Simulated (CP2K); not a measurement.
# NO+ (nitrosonium): GFN1-xTB

What is the energy change on altering one bond length of NO+ (nitrosonium) at GFN1-xTB? 

Program for the calculation: CP2K 2026.2.

12 further runs of the same task are left out: 10 that didn't finish, 2 set aside as unsound or not needed.

### Step 1. The system as given

The species is NO+ (2 atoms), meant as a singlet with charge +1. SMILES: `N#[O+]`. Geometry: the measured bond length.

Bond lengths: N1–O2 1.063 Å.

### Step 2. A single-point energy at GFN1-xTB

The input, molecule.pdb:

```
HETATM    1 N    MOL A   1       0.000   0.000   0.000  1.00  0.00           N
HETATM    2 O    MOL A   1       0.000   0.000   1.063  1.00  0.00           O
END
```

The input, molecule.inp:

```
&global
  project molecule
  run_type ENERGY
  print_level MEDIUM
&end global

&force_eval
  method Quickstep
  &dft
    charge 1
    &qs
      method XTB
      eps_default 1.0E-10
      &xtb
        gfn_type 1
        check_atomic_charges F
      &end xtb
    &end qs
    ! no periodic images
    &poisson
      periodic NONE
      poisson_solver ANALYTIC
    &end poisson
    &scf
      scf_guess ATOMIC
      eps_scf 1.0E-07
      max_scf 80
      added_mos 8
      &diagonalization
        algorithm STANDARD
      &end diagonalization
      &mixing
        method BROYDEN_MIXING
        alpha 0.4
        nbuffer 8
      &end mixing
      &smear ON
        method FERMI_DIRAC
        electronic_temperature [K] 300
      &end smear
    &end scf
    ! extra output
    &print
      &moments
        periodic F
        reference COM
        max_moment 1
      &end moments
      &mo ON
        energies T
        occupation_numbers T
        ndigits 6
        &each
          qs_scf 0
        &end each
        add_last NUMERIC
      &end mo
      &hirshfeld OFF
      &end hirshfeld
    &end print
  &end dft
  ! atoms, cell and kinds
  &subsys
    ! vacuum box
    &cell
      abc 12 12 13.1
      periodic NONE
    &end cell
    &topology
      coord_file_name molecule.pdb
      coord_file_format PDB
      conn_file_format OFF
      &center_coordinates
      &end center_coordinates
    &end topology
  &end subsys
&end force_eval
```

On the command line:

```sh
$ OMP_NUM_THREADS=1 cp2k.psmp -i molecule.inp -o molecule.out
```

The log of the run:

```text
CP2K| version string:                                       CP2K version 2026.2
[...]
 GLOBAL| Method name                                                        CP2K
[...]
 GLOBAL| Run type                                                         ENERGY
[...]
 *** WARNING in qs_environment.F:2210 :: More added MOs requested than     ***
 *** available. The full set of unoccupied MOs will be used. Use           ***
 *** 'ADDED_MOS -1' to always use all available MOs and to get rid of this ***
[...]
                             - Atoms:                                          2
[...]
                             - Spherical basis functions:                      8
[...]
 Number of electrons:                                                         10
[...]
     1 NoMix/Diag. 0.40E+00    0.0     0.62237103        -7.1200629007 -7.12E+00
[...]
    13 Broy./Diag. 0.40E+00    0.0     3.1053E-09        -7.1600126494 -2.25E-08
  *** SCF run converged in    13 steps ***
[...]
  Fermi energy:                                                -0.81515414510190
[...]
 TB_DIPOLE| Moment [Debye]         -0.00000000      -0.00000000      -1.83532785
 TB_DIPOLE| Derivative [a.u.]       0.00000000       0.00000000       0.00000000
[...]
 ENERGY| Total FORCE_EVAL ( QS ) energy [hartree]             -7.160012649378952
[...]
```

Wall time 0.34 s (1 thread of Arm Neoverse V1, shared host).

### Step 3. The distorted shape, same level

The input, molecule.pdb:

```
HETATM    1 N    MOL A   1       0.000   0.000  -0.159  1.00  0.00           N
HETATM    2 O    MOL A   1       0.000   0.000   1.063  1.00  0.00           O
END
```

molecule.inp, as its differences from that of step 2:

```diff
@@ -1,3 +1,3 @@
 &global
-  project molecule
+  project_name molecule
   run_type ENERGY
@@ -7,3 +7,3 @@
 &force_eval
-  method Quickstep
+  method QS
   &dft
@@ -18,3 +18,2 @@
     &end qs
-    ! no periodic images
     &poisson
@@ -41,3 +40,2 @@
     &end scf
-    ! extra output
     &print
@@ -61,7 +59,5 @@
   &end dft
-  ! atoms, cell and kinds
   &subsys
-    ! vacuum box
     &cell
-      abc 12 12 13.1
+      abc 12 12 13.2
       periodic NONE
```

On the command line:

```sh
$ OMP_NUM_THREADS=1 cp2k.psmp -i molecule.inp > molecule.out 2>&1
```

The log of the run:

```text
CP2K| version string:                                       CP2K version 2026.2
[...]
 GLOBAL| Method name                                                        CP2K
[...]
 GLOBAL| Run type                                                         ENERGY
[...]
 *** WARNING in qs_environment.F:2210 :: More added MOs requested than     ***
 *** available. The full set of unoccupied MOs will be used. Use           ***
 *** 'ADDED_MOS -1' to always use all available MOs and to get rid of this ***
[...]
                             - Atoms:                                          2
[...]
                             - Spherical basis functions:                      8
[...]
 Number of electrons:                                                         10
[...]
     1 NoMix/Diag. 0.40E+00    0.0     1.35024223        -6.9684935895 -6.97E+00
[...]
    12 Broy./Diag. 0.40E+00    0.0     0.00000004        -7.0987884079 -3.70E-07
  *** SCF run converged in    12 steps ***
[...]
  Fermi energy:                                                -0.88044163699429
[...]
 TB_DIPOLE| Moment [Debye]         -0.00000000      -0.00000000      -2.27590598
 TB_DIPOLE| Derivative [a.u.]       0.00000000       0.00000000       0.00000000
[...]
 ENERGY| Total FORCE_EVAL ( QS ) energy [hartree]             -7.098788407866135
[...]
```

Run time: 0.34 s. Hardware: 1 thread of Arm Neoverse V1, shared host.

### Step 4. Results

At GFN1-xTB:

```
                                                         quantity         value
                                        first shape: total energy   -7.16001 Eh
                                         first shape: HOMO energy     -28.03 eV
                                         first shape: LUMO energy     -21.25 eV
                                       first shape: HOMO–LUMO gap       6.78 eV
                                   first shape: dispersion energy  -0.33 kJ/mol
                                    distorted shape: total energy   -7.09879 Eh
                                     distorted shape: HOMO energy     -28.44 eV
                                     distorted shape: LUMO energy     -23.03 eV
                                   distorted shape: HOMO–LUMO gap       5.41 eV
                               distorted shape: dispersion energy  -0.33 kJ/mol
energy change with the N1–O2 bond stretched from 1.063 to 1.222 Å      1.666 eV
```

In words: With the N1–O2 bond stretched from 1.063 to 1.222 Å the energy rises by 1.67 eV (161 kJ/mol). The first shape isn't relaxed at this level, so the change isn't measured from a minimum.
